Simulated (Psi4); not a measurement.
# SiH4O2 (Si(OH)2H2): wB97X-V/aug-cc-pVDZ

What is the vertical singlet–triplet gap of SiH4O2 (Si(OH)2H2) at wB97X-V/aug-cc-pVDZ? 

Program for the calculation: Psi4 1.11.

1 further run of the same task is left out (it didn't finish).

### 1 Starting point

SiH4O2: 7 atoms, total charge 0, spin state singlet. As SMILES, `[H][Si]([H])(O)O`. The shape is that of a GFN2-xTB optimisation. This is one conformer, not always the lowest.

Bond lengths: Si1–O2 1.634 Å, Si1–O4 1.617 Å, O2–H3 0.951 Å, O4–H5 0.954 Å, Si1–H6 1.456 Å, Si1–H7 1.462 Å. Angles: O2–Si1–O4 105.5°, Si1–O2–H3 120.5°, O2–Si1–H6 111.7°, O2–Si1–H7 109.2°, O4–Si1–H6 106.2°, O4–Si1–H7 110.7°, Si1–O4–H5 119.4°, H6–Si1–H7 113.2°.

### 2 The energy at wB97X-V/aug-cc-pVDZ

Contents of run.py:

```python
import numpy as np
from ase.calculators.psi4 import Psi4
from ase import Atoms

a = Atoms(['Si', 'O', 'H', 'O', 'H', 'H', 'H'], positions=[
    [-0.252250, 0.063680, -0.346570],
    [-0.197710, 0.044490, 1.286260],
    [-0.995730, 0.127050, 1.796570],
    [1.284180, -0.072860, -0.831830],
    [1.933660, -0.433900, -0.234220],
    [-0.726770, 1.342670, -0.855030],
    [-1.045380, -1.071130, -0.815180],
])
calc = Psi4(atoms=a, method='wb97x-v', basis='aug-cc-pVDZ', memory='1600MB', num_threads=1, charge=0, multiplicity=1, label='psi4-calc')
calc.psi4.set_options({'puream': True, 'e_convergence': 1e-09, 'd_convergence': 1e-08, 'scf_type': 'pk', 'dft_radial_points': 99, 'dft_spherical_points': 590})
a.calc = calc

print(f'energy: {a.get_potential_energy():.6f} eV')
```

Command:

```
$ python run.py
```

psi4-calc.dat:

```text
[...]
  Running in c1 symmetry.
[...]
  Nuclear repulsion =  122.218765821461602
[...]
  Multiplicity = 1
[...]
  Nalpha       = 17
  Nbeta        = 17
[...]
    Number of basis functions: 109
[...]
   @RKS iter   1:  -442.09295150524707   -4.38330e-01   7.41529e-03 ADIIS/DIIS
[...]
   @RKS iter  11:  -442.34038487109666   -6.02540e-12   3.30409e-09 DIIS
[...]
    Orbital Energies [Eh]
    ---------------------
    Doubly Occupied:
       1A    -66.198284     2A    -19.239932     3A    -19.232589
       4A     -5.432041     5A     -3.784540     6A     -3.782453
       7A     -3.780081     8A     -1.158946     9A     -1.132763
      10A     -0.709254    11A     -0.644705    12A     -0.561730
      13A     -0.520183    14A     -0.480837    15A     -0.464926
      16A     -0.445091    17A     -0.399391
[...]
  @RKS Final Energy:  -442.34038487109666
   => Energetics <=
    Nuclear Repulsion Energy =            122.2187658214616022
    One-Electron Energy =                -853.7539867526520538
    Two-Electron Energy =                 317.8835559713385237
    DFT Exchange-Correlation Energy =     -28.8284233296580048
    Empirical Dispersion Energy =           0.0000000000000000
    VV10 Nonlocal Energy =                  0.1397034184132720
    Total Energy =                       -442.3403848710966599
[...]
 Multipole Moments:
 ------------------------------------------------------------------------------------
     Multipole            Electronic (a.u.)      Nuclear  (a.u.)        Total (a.u.)
 ------------------------------------------------------------------------------------
 L = 1.  Multiply by 2.5417464519 to convert [e a0] to [Debye]
 Dipole X            :          0.9344241           -1.3424591           -0.4080350
 Dipole Y            :         -0.0275040           -0.1081995           -0.1357035
 Dipole Z            :          0.4372881            0.0433564            0.4806445
 Magnitude           :                                                    0.6449241
[...]
```

The script printed:

```text
energy: -12036.694967 eV
```

Wall time 2.6 min (1 thread of Intel Xeon Platinum 8375C at 2.90GHz (Ice Lake), shared host); peak memory 0.82 GiB.

### 3 The triplet, same level

Contents of calc.py:

```python
import psi4

psi4.set_memory('1600 MB')
psi4.set_num_threads(1)
psi4.set_output_file('output.dat', False)

mol = psi4.geometry("""
0 3
Si    -0.252250     0.063680    -0.346570
O     -0.197710     0.044490     1.286260
H     -0.995730     0.127050     1.796570
O      1.284180    -0.072860    -0.831830
H      1.933660    -0.433900    -0.234220
H     -0.726770     1.342670    -0.855030
H     -1.045380    -1.071130    -0.815180
symmetry c1
no_reorient
no_com
""")

options = {'basis': 'aug-cc-pVDZ', 'reference': 'uks', 'puream': True, 'e_convergence': 1e-09, 'd_convergence': 1e-08, 'scf_type': 'pk', 'dft_radial_points': 99, 'dft_spherical_points': 590, 'maxiter': 200}
psi4.set_options(options)

energy_value = psi4.energy('wb97x-v')
print(f'total energy {energy_value:.8f} hartree = {energy_value * 27.211386:.5f} eV')
```

Command:

```
$ python calc.py
```

output.dat:

```text
[...]
  Running in c1 symmetry.
[...]
  Nuclear repulsion =  122.218765821461631
[...]
  Multiplicity = 3
[...]
  Nalpha       = 18
  Nbeta        = 16
[...]
    Number of basis functions: 109
[...]
   @UKS iter   1:  -441.81682002317780   -1.62199e-01   7.23144e-03 ADIIS/DIIS
[...]
   @UKS iter  26:  -442.07136369584418   -2.34763e-11   5.70929e-09 DIIS
[...]
   @S^2 Observed:                2.010862918E+00
[...]
    Orbital Energies [Eh]
    ---------------------
    Alpha Occupied:
       1A    -66.255934     2A    -19.338883     3A    -19.291778
       4A     -5.490994     5A     -3.842154     6A     -3.841302
       7A     -3.840913     8A     -1.242492     9A     -1.196685
      10A     -0.777632    11A     -0.710769    12A     -0.640439
      13A     -0.608175    14A     -0.557841    15A     -0.537380
      16A     -0.529989    17A     -0.485678    18A     -0.143609
    Alpha Virtual:
      19A      0.016365    20A      0.037062    21A      0.046606
      22A      0.057913    23A      0.059583    24A      0.083585
      25A      0.087051    26A      0.109834    27A      0.122392
[...]
  @UKS Final Energy:  -442.07136369584418
   => Energetics <=
    Nuclear Repulsion Energy =            122.2187658214616306
    One-Electron Energy =                -851.4823892126141800
    Two-Electron Energy =                 315.7600311060694480
    DFT Exchange-Correlation Energy =     -28.7064501358592601
    Empirical Dispersion Energy =           0.0000000000000000
    VV10 Nonlocal Energy =                  0.1386787250982073
    Total Energy =                       -442.0713636958441839
[...]
 Multipole Moments:
 ------------------------------------------------------------------------------------
     Multipole            Electronic (a.u.)      Nuclear  (a.u.)        Total (a.u.)
 ------------------------------------------------------------------------------------
 L = 1.  Multiply by 2.5417464519 to convert [e a0] to [Debye]
 Dipole X            :         -7.0499943            8.1750308            1.1250366
 Dipole Y            :         -1.5376338            1.1891102           -0.3485236
 Dipole Z            :          1.7387731           -2.5027533           -0.7639802
 Magnitude           :                                                    1.4038667
[...]
```

The script printed:

```text
total energy -442.07136370 hartree = -12029.37452 eV
```

Wall time 6.6 min (1 thread of Intel Xeon Platinum 8375C at 2.90GHz (Ice Lake), shared host); peak memory 0.78 GiB.

### 4 Results

At wB97X-V/aug-cc-pVDZ:

| quantity | value |
| --- | --- |
| singlet: total energy | -442.34038 Eh |
| singlet: dipole moment | 1.64 D |
| singlet: HOMO energy | -10.87 eV |
| singlet: LUMO energy | 0.86 eV |
| singlet: HOMO–LUMO gap | 11.72 eV |
| triplet: total energy | -442.07136 Eh |
| triplet: dipole moment | 3.57 D |
| triplet: HOMO energy (highest over α and β) | -3.91 eV |
| triplet: ⟨S²⟩ | 2.011 |
| vertical energy of the triplet above the singlet | 7.320 eV |

**Reading.** At this shape the triplet lies 7.32 eV (706 kJ/mol) above the singlet.
